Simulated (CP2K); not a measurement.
# SCS-MP2/6-311G(d,p) (lebedev grid 110, ngrids 4, radial grid 75) run of CH3FOS (SMILES OC(F)S)

Aim: the energy change on altering one bond length of CH3FOS at SCS-MP2/6-311G** (lebedev grid 110, ngrids 4, radial grid 75), from 2 runs. 

Program for the calculation: CP2K 2026.2.

1 further run of the same task is left out (set aside as unsound or not needed).

**1. The system as given**

CH3FOS has 7 atoms, charge 0, and is taken as a singlet. SMILES: `OC(F)S`. The shape is that of a GFN2-xTB optimisation. This is one conformer, not always the lowest.

Bond lengths: O1–C2 1.347 Å, C2–F3 1.372 Å, C2–S4 1.845 Å, O1–H5 0.968 Å, C2–H6 1.094 Å, S4–H7 1.334 Å. Angles: O1–C2–F3 110.6°, O1–C2–S4 114.4°, F3–C2–S4 107.7°, O1–C2–H6 109.1°, F3–C2–H6 108.2°, S4–C2–H6 106.6°, C2–O1–H5 111.4°, C2–S4–H7 95.2°.

**2. A single-point energy at SCS-MP2/6-311G(d,p) (lebedev grid 110, ngrids 4, radial grid 75)**

molecule.inp

```
&FORCE_EVAL
 METHOD Quickstep
 &DFT
  BASIS_SET_FILE_NAME ./6_311gss.basis
  POTENTIAL_FILE_NAME POTENTIAL
  CHARGE 0
  MULTIPLICITY 1
  ! Quickstep
  &QS
   METHOD GAPW
   EPS_DEFAULT 1.0E-10
  &END QS
  &MGRID
   CUTOFF 250
   REL_CUTOFF 40
   NGRIDS 4
  &END MGRID
  &POISSON
   PERIODIC NONE
   POISSON_SOLVER MULTIPOLE
  &END POISSON
  &SCF
   SCF_GUESS ATOMIC
   EPS_SCF 1.0E-07
   MAX_SCF 80
   ADDED_MOS 3
   &DIAGONALIZATION
    ALGORITHM STANDARD
   &END DIAGONALIZATION
   &MIXING
    METHOD DIRECT_P_MIXING
    ALPHA 0.4
   &END MIXING
  &END SCF
  &XC
   &XC_FUNCTIONAL NONE
   &END XC_FUNCTIONAL
   &HF
    FRACTION 1
    &SCREENING
     EPS_SCHWARZ 1.0E-09
     SCREEN_ON_INITIAL_P F
    &END SCREENING
    &INTERACTION_POTENTIAL
     POTENTIAL_TYPE COULOMB
    &END INTERACTION_POTENTIAL
    &MEMORY
     MAX_MEMORY 1050
    &END MEMORY
   &END HF
   ! correlation from orbitals
   &WF_CORRELATION
    &MP2
     METHOD DIRECT_CANONICAL
    &END MP2
    SCALE_S 1.2
    SCALE_T 0.333333
    MEMORY 900
   &END WF_CORRELATION
  &END XC
  ! extra output
  &PRINT
   &MOMENTS
    PERIODIC F
    REFERENCE COM
    MAX_MOMENT 1
   &END MOMENTS
   &MO ON
    ENERGIES T
    OCCUPATION_NUMBERS T
    NDIGITS 6
    &EACH
     QS_SCF 0
    &END EACH
    ADD_LAST NUMERIC
   &END MO
   &HIRSHFELD OFF
   &END HIRSHFELD
  &END PRINT
 &END DFT
 &SUBSYS
  &CELL
   ABC [angstrom] 9.6 9.5 9.6
   PERIODIC NONE
  &END CELL
  &COORD
   O      5.087320     5.718540     5.041780
   C      5.191240     4.376400     5.088120
   F      6.083350     3.929080     4.146340
   S      3.600990     3.478370     4.826710
   H      4.810380     6.021630     4.164850
   H      5.559060     4.080090     6.075130
   H      3.516650     3.756670     3.524870
  &END COORD
  &KIND O
   BASIS_SET 6-311Gss
   POTENTIAL ALL
   LEBEDEV_GRID 110
   RADIAL_GRID 75
  &END KIND
  &KIND C
   BASIS_SET 6-311Gss
   POTENTIAL ALL
   LEBEDEV_GRID 110
   RADIAL_GRID 75
  &END KIND
  &KIND F
   BASIS_SET 6-311Gss
   POTENTIAL ALL
   LEBEDEV_GRID 110
   RADIAL_GRID 75
  &END KIND
  &KIND S
   BASIS_SET 6-311Gss
   POTENTIAL ALL
   LEBEDEV_GRID 110
   RADIAL_GRID 75
  &END KIND
  &KIND H
   BASIS_SET 6-311Gss
   POTENTIAL ALL
   LEBEDEV_GRID 110
   RADIAL_GRID 75
  &END KIND
 &END SUBSYS
&END FORCE_EVAL

&GLOBAL
 PROJECT molecule
 RUN_TYPE ENERGY
 PRINT_LEVEL MEDIUM
&END GLOBAL
```

Started as:

```console
OMP_NUM_THREADS=1 cp2k.psmp -i molecule.inp -o molecule.out
```

Output:

```text
CP2K| version string:                                       CP2K version 2026.2
 CP2K| Input file name                                              molecule.inp

 GLOBAL| Basis set file name                                    ./6_311gss.basis
 GLOBAL| Potential file name                                           POTENTIAL
 GLOBAL| Coordinate file name                                      __STD_INPUT__
 GLOBAL| Method name                                                        CP2K
 GLOBAL| Project name                                                   molecule
 GLOBAL| Run type                                                         ENERGY
 GLOBAL| FFT library                                                       FFTW3
 GLOBAL| Diagonalization library                                       ScaLAPACK
 GLOBAL| Global print level                                               MEDIUM
 GLOBAL| Total number of message passing processes                             1
 GLOBAL| Number of threads for this process                                    1
 GLOBAL| CPU model name                                                  UNKNOWN

 CELL| Volume [angstrom^3]:                                           875.520000
 CELL| Vector a [angstrom]:       9.600     0.000     0.000   |a| =     9.600000
 CELL| Vector b [angstrom]:       0.000     9.500     0.000   |b| =     9.500000
 CELL| Vector c [angstrom]:       0.000     0.000     9.600   |c| =     9.600000
 CELL| Angle (b,c), alpha [degree]:                                    90.000000
 CELL| Angle (a,c), beta  [degree]:                                    90.000000
 CELL| Angle (a,b), gamma [degree]:                                    90.000000
 CELL| Numerically orthorhombic:                                             YES
 CELL| Periodicity                                                          NONE

 GENERATE|  Preliminary Number of Bonds generated:                             0
 GENERATE|  Achieved consistency in connectivity generation.

 PW_GRID| Information for grid number                                          1
 PW_GRID| Cutoff [a.u.]                                                     34.5
 PW_GRID| spherical cutoff:                                                   NO
 PW_GRID|   Bounds   1              0      49                Points:          50
 PW_GRID|   Bounds   2              0      49                Points:          50
 PW_GRID|   Bounds   3              0      49                Points:          50
 PW_GRID| Volume element (a.u.^3)  0.4727E-01     Volume (a.u.^3)      5908.3019
 PW_GRID| Grid span                                                    HALFSPACE

 DFT| Spin restricted Kohn-Sham (RKS) calculation                            RKS
 DFT| Multiplicity                                                             1
 DFT| Number of spin states                                                    1
 DFT| Charge                                                                   0
 DFT| Self-interaction correction (SIC)                                       NO
 DFT| Cutoffs: density                                              1.000000E-10
 DFT|          gradient                                             1.000000E-10
 DFT|          tau                                                  1.000000E-10
 DFT|          cutoff_smoothing_range                               0.000000E+00
 DFT| XC density smoothing                                                  NONE
 DFT| XC derivatives                                                          PW

 FUNCTIONAL| NO EXCHANGE-CORRELATION FUNCTIONAL USED.

 QS| Method:                                                                GAPW
 QS| Density plane wave grid type                        NON-SPHERICAL FULLSPACE
 QS| Number of grid levels:                                                    4
 QS| Density cutoff [a.u.]:                                                125.0
 QS| Multi grid cutoff [a.u.]: 1) grid level                               125.0
 QS|                           2) grid level                                41.7
 QS|                           3) grid level                                13.9
 QS|                           4) grid level                                 4.6
 QS| Grid level progression factor:                                          3.0
 QS| Relative density cutoff [a.u.]:                                        20.0
 QS| Interaction thresholds: eps_pgf_orb:                                1.0E-05
 QS|                         eps_filter_matrix:                          0.0E+00
 QS|                         eps_core_charge:                            1.0E-12
 QS|                         eps_rho_gspace:                             1.0E-10
 QS|                         eps_rho_rspace:                             1.0E-10
 QS|                         eps_gvg_rspace:                             1.0E-05
 QS|                         eps_ppl:                                    1.0E-02
 QS|                         eps_ppnl:                                   1.0E-07
 QS| GAPW|      One center basis from orbital basis primitives
 QS| GAPW|                   eps_fit:                                    1.0E-04
 QS| GAPW|                   eps_iso:                                    1.0E-12
 QS| GAPW|                   eps_svd:                                    1.0E-08
 QS| GAPW|                   eps_cpc:                                    1.0E-10
 QS| GAPW|   atom-r-grid: quadrature:                                     GC_LOG
 QS| GAPW|      atom-s-grid:  max l :                                          4
 QS| GAPW|      max_l_rho0 :                                                   2

 ATOMIC KIND INFORMATION
[... 257 lines left out ...]
  Step     Update method      Time    Convergence         Total energy    Change
[... 1 line left out ...]
  Decoupling Energy:                                               0.0001242540
[... 1 line left out ...]
 POWELL| Error in trust region
 POWELL| Error in trust region
[... 2 lines left out ...]
  Decoupling Energy:                                               0.0001085142
[... 1 line left out ...]
  Decoupling Energy:                                               0.0001407482
[... 1 line left out ...]
  Decoupling Energy:                                               0.0001644180
[... 1 line left out ...]
  Decoupling Energy:                                               0.0001761407
[... 1 line left out ...]
  Decoupling Energy:                                               0.0001718602
[... 1 line left out ...]
  Decoupling Energy:                                               0.0001707466
[... 1 line left out ...]
  Decoupling Energy:                                               0.0001740444
[... 1 line left out ...]
  Decoupling Energy:                                               0.0001739596
[... 1 line left out ...]
  Decoupling Energy:                                               0.0001740124
[... 1 line left out ...]
  Decoupling Energy:                                               0.0001741391
[... 1 line left out ...]
  Decoupling Energy:                                               0.0001741188
[... 1 line left out ...]
  Decoupling Energy:                                               0.0001741404
[... 1 line left out ...]
  Decoupling Energy:                                               0.0001741449
[... 1 line left out ...]
  Decoupling Energy:                                               0.0001741464
[... 1 line left out ...]
  Decoupling Energy:                                               0.0001741476
    16 DIIS/Diag.  0.88E-06    0.3     0.00000028      -611.4977537718 -4.09E-12
  Decoupling Energy:                                               0.0001741473
    17 DIIS/Diag.  0.44E-06    0.3     0.00000020      -611.4977537718 -5.68E-13
  Decoupling Energy:                                               0.0001741473
    18 DIIS/Diag.  0.12E-06    0.3     0.00000007      -611.4977537718 -6.82E-13

  *** SCF run converged in    18 steps ***

  Electronic density on regular grids:        -27.2927284320       14.7072715680
  Core density on regular grids:               42.0000000000        0.0000000000
  Hard and soft densities (Lebedev):          -57.6609006367      -42.9536309722
  Total Rho_soft + Rho1_hard - Rho1_soft      -41.9999980965
  Total charge density (r-space):               0.0000019035
  Total Rho_soft + Rho0_soft (g-space):         0.0000018077

  Overlap energy of the core charge distribution:               0.00000126881418
  Self energy of the core charge distribution:               -382.76117053716615
  Core Hamiltonian energy:                                   -245.36299859632450
  Hartree energy:                                              96.58082091505914
  Exchange-correlation energy:                                  0.00000000000000
  Hartree-Fock Exchange energy:                               -49.66111125574978

  GAPW| Exc from hard and soft atomic rho1:                     0.00000000000000
  GAPW| local Eh = 1 center integrals:                        -30.29329556643868

  Total energy:                                              -611.49775377180583

 MO| EIGENVALUES AND OCCUPATION NUMBERS
 MO|
 MO|  Index      Eigenvalue [a.u.]        Eigenvalue [eV]             Occupation
 MO|      1             -91.969295           -2502.611788               2.000000
 MO|      2             -26.298133            -715.608579               2.000000
 MO|      3             -20.596979            -560.472312               2.000000
[... 20 lines of this table left out ...]
 MO|     24               0.165123               4.493237               0.000000
 MO| Sum:                                                              42.000000
 MO| E(Fermi):           -0.384888 a.u.        -10.473344 eV
 MO| Band gap:            0.508700 a.u.         13.842444 eV

 !-----------------------------------------------------------------------------!
                     Mulliken Population Analysis

 #  Atom  Element  Kind  Atomic population                           Net charge
       1     O        1          8.405084                             -0.405084
       2     C        2          5.676931                              0.323069
       3     F        3          9.333185                             -0.333185
       4     S        4         16.022804                             -0.022804
       5     H        5          0.730391                              0.269609
       6     H        5          0.878720                              0.121280
       7     H        5          0.952885                              0.047115
 # Total charge                             42.000000                  0.000000

 !-----------------------------------------------------------------------------!

 ELECTRIC/MAGNETIC MOMENTS
  Reference Point [Bohr]              8.94899711      7.92296257      8.95850949
  Charges
    Electronic=    -42.00000000    Core=    42.00000000    Total=    -0.00000000
  Dipoles are based on the traditional operator.
  Dipole moment [Debye]
    X= -0.5657167E+00 Y=  0.8365096E+00 Z= -0.8793975E+00  Total=      1.3390757

 MP2 section
 -----------

  Used number of processes per group:                                          1
  Maximum allowed memory usage per MPI process:                       900.00 MiB
  Available memory per MPI process for MP2:                           486.00 MiB

  Canonical Direct Methods:
  Maximum used batch size:                                                    21
  Number of integral recomputations:                                           1

  Total MP2 Time=                                                       7.676290
  MP2 Coulomb Energy =                                         -0.64346050325179
  MP2 Exchange Energy =                                         0.42582187740803
  MP2 Energy SO component (singlet) =                          -0.64346050325179
  MP2 Energy SS component (triplet) =                          -0.21763862584376
  Scaling factor SO                 =                           1.20000000000000
  Scaling factor SS                 =                           0.33333300000000
  Second order perturbation energy  =                          -0.84469873997052

 ENERGY| Total FORCE_EVAL ( QS ) energy [hartree]           -612.342452511776401

 MEMORY| Estimated peak process memory [MiB]                                 486

 -------------------------------------------------------------------------------
 ----                             MULTIGRID INFO                            ----
 -------------------------------------------------------------------------------
 count for grid        1:         114179          cutoff [a.u.]          125.00
 count for grid        2:           6237          cutoff [a.u.]           41.67
 count for grid        3:           2999          cutoff [a.u.]           13.89
 count for grid        4:            533          cutoff [a.u.]            4.63
 total gridlevel count  :         123948

 -------------------------------------------------------------------------------
 -                                                                             -
 -                                T I M I N G                                  -
 -                                                                             -
 -------------------------------------------------------------------------------
 SUBROUTINE                       CALLS  ASD         SELF TIME        TOTAL TIME
                                MAXIMUM       AVERAGE  MAXIMUM  AVERAGE  MAXIMUM
 CP2K                                 1  1.0    0.012    0.012   21.087   21.087
 qs_energies                          1  2.0    0.000    0.000   20.837   20.837
 scf_env_do_scf                       1  3.0    0.000    0.000   13.059   13.059
 scf_env_do_scf_inner_loop           18  4.0    0.001    0.001   13.059   13.059
 qs_ks_update_qs_env                 18  5.0    0.000    0.000   11.958   11.958
 rebuild_ks_matrix                   18  6.0    0.000    0.000   11.957   11.957
 qs_ks_build_kohn_sham_matrix        18  7.0    0.002    0.002   11.957   11.957
 hfx_ks_matrix                       18  8.0    0.000    0.000    9.696    9.696
 integrate_four_center               18  9.0    0.003    0.003    9.695    9.695
 mp2_main                             1  3.0    0.000    0.000    7.679    7.679
 mp2_direct_energy                    1  4.0    0.000    0.000    7.676    7.676
 mp2_canonical_direct_single_ba       1  5.0    7.259    7.259    7.676    7.676
 integrate_four_center_main          18 10.0    0.002    0.002    6.779    6.779
 integrate_four_center_bin           18 11.0    6.777    6.777    6.777    6.777
 fft_wrap_pw1pw2                    203  9.3    0.002    0.002    2.089    2.089
 -------------------------------------------------------------------------------

 -------------------------------------------------------------------------------
```

It took 22 s on 1 thread of Arm Neoverse V2, shared host; peak memory 0.47 GiB.

[end of part 1 of 2]
